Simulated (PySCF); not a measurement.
Metal–ligand bonds in Ta(F)4–Y. Isolated molecules, 0 K electronic values unless said otherwise. One relaxed conformer stands for each flexible species; it need not be the lowest. Multiplicities are imposed; where one is given, others were not computed. Strings in code marks are SMILES.

Level of theory: TPSSh-D3(BJ)/def2-TZVP // PBE-D3(BJ)/def2-SVP (PySCF). 

| species | highest occupied spin orbital (eV) |
|---|---|
| Y = OH | – |
| Y = CH3 ([Ta(F)4(CH3)]) | – |
| Y = OCH3 ([Ta(F)4(OCH3)]) | – |
| free radical CH3 (`[CH3]`) | (withheld) |
| free radical OCH3 | -6.88 |
| free radical SH (`[SH]`) | -6.75 |

**Question.** What belongs in the gaps?

**Answer.** 
- free radical CH3 (`[CH3]`), highest occupied spin orbital (eV): -6.06
